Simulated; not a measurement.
Work function of the (11-20) face of hcp Ru at several levels of theory

No measured value is used here.

```json
[
 {"level (code)": "LDA", "value (eV)": "4.79"},
 {"level (code)": "PBE", "value (eV)": "4.44"},
 {"level (code)": "PBEsol", "value (eV)": "4.54"},
 {"level (code)": "r²SCAN", "value (eV)": "?"},
 {"level (code)": "HSE06", "value (eV)": "4.45"}
]
```

**Question.** Fill in the missing entries.

**Answer.** 
- r²SCAN, value (eV): 4.42

Computed faces are unreconstructed. HSE06: exact exchange on metals is sensitive to the k mesh and can open a false gap. Values are at the level's own equilibrium cell; HSE06 at the r²SCAN cell. The program's density-functional and Hartree–Fock values are scalar-relativistic unless marked +SOC, with PAW data made under PBE.
